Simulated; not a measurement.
Input file:

```yaml
crystal:
  periodic: [false, false, false]
  atoms:
    - {symbol: Al, position_ang: [0.084376, 0.005225, 0.254054]}
    - {symbol: Al, position_ang: [-0.080498, 0.013599, -2.094768]}
    - {symbol: H, position_ang: [-0.003878, -0.018825, 1.840714]}
basis:
  gaussian: {orbitals: STO-3G}
magnetization: {spin_polarized: false, initial_magnetization: 3}
correlation: {method: fic_mrcisd_q, electrons: all, active_space: {window: {electrons: 7, orbitals: 5}, states: [{multiplicity: 4, weights: [1, 1, 0.5, 1]}]}}
accuracy: high
scf: {lower_state_search: off}
```

```sh
$ dft run in.yaml --threads 1 --pin off --events-out ev --progress --plain --max-ram 2393MiB
```

Output:

```
these checks for a lower state are left out or cut short: stability, starts, cluster_reference, orbital_swaps, neighbouring_geometries, increment
317 factors; integrals over basis functions are off by at most 6.5e-9 eV
mean field evaluation 1: about -13014.8305 eV, gradient 5.4e0 eV
mean field evaluation 2: about -13014.8382 eV, gradient 5.4e0 eV
mean field evaluation 4: about -13015.4489 eV, gradient 2.2e0 eV
mean field evaluation 8: about -13015.6100 eV, gradient 6.2e-1 eV
mean field evaluation 16: about -13015.8057 eV, gradient 2.9e-5 eV
mean field -13015.80566134 eV, -478.3220356241 hartree, gradient 5.5e-8 eV, S^2 3.750000; 0 other end points of the search recorded, 0 dependent functions left out
reference -13015.80566134 eV, -478.3220356241 hartree; 15, 12 occupied and 4, 7 virtual orbitals, 317 factors
state -13015.59049229 eV, -478.3141283077 hartree
state -13009.78895179 eV, -478.1009256264 hartree
state -13007.01886575 eV, -477.9991268422 hartree
state -13006.86064850 eV, -477.9933124655 hartree
contracted CI cycle   1: correlation 0.00000000 eV, 0.0000000000 hartree, residual 1.11e1 eV
contracted CI cycle   2: correlation -2.36854339 eV, -0.0870423639 hartree, residual 3.25e0 eV
contracted CI cycle   3: correlation -2.61735435 eV, -0.0961859983 hartree, residual 1.12e0 eV
contracted CI cycle   4: correlation -2.64804150 eV, -0.0973137301 hartree, residual 5.32e-1 eV
contracted CI cycle   5: correlation -2.65629091 eV, -0.0976168906 hartree, residual 3.15e-1 eV
...
contracted CI cycle 291: correlation -4.27139413 eV, -0.1569708391 hartree, residual 2.73e-2 eV
contracted CI cycle 292: correlation 3.80880119 eV, 0.1399708619 hartree, residual 1.36e1 eV
contracted CI cycle 293: correlation -4.27139413 eV, -0.1569708391 hartree, residual 2.73e-2 eV
contracted CI cycle 294: correlation 3.80880119 eV, 0.1399708619 hartree, residual 1.36e1 eV
contracted CI cycle 295: correlation -4.27139413 eV, -0.1569708391 hartree, residual 2.73e-2 eV
contracted CI cycle 296: correlation 3.80880119 eV, 0.1399708619 hartree, residual 1.36e1 eV
contracted CI cycle 297: correlation -4.27139413 eV, -0.1569708391 hartree, residual 2.73e-2 eV
contracted CI cycle 298: correlation 3.80880119 eV, 0.1399708619 hartree, residual 1.36e1 eV
contracted CI cycle 299: correlation -4.27139413 eV, -0.1569708391 hartree, residual 2.73e-2 eV
contracted CI cycle 300: correlation 3.80880119 eV, 0.1399708619 hartree, residual 1.36e1 eV
state -13006.86064850 eV, -477.9933124655 hartree; corrected -12999.41072035 eV, -477.7195326557 hartree
an earlier search ended where averaged states of different weights were degenerate, so these states were given the mean of their weights and the orbitals were optimised with it; in the result, neighbours among these states lie up to 1.6e-1 eV apart
WARN: the results are in doubt because the states' residual is 1.4e1 eV, above 8.2e-5 eV
WARN: the results are in doubt because the states' residual is 1.4e1 eV, above 8.2e-5 eV
Total energy: -13010.48068014 eV, -478.1263461746 hartree
In doubt: the states' residual is 1.4e1 eV, above 8.2e-5 eV
In doubt: the states' residual is 1.4e1 eV, above 8.2e-5 eV
Checks for a lower state left out: stability, starts, cluster_reference, orbital_swaps, neighbouring_geometries, increment
```

The run gave no result to rely on (not converged).

Ran on 1 thread of Arm Neoverse V1, shared host: 9 s wall, 0.08 GiB peak host memory.
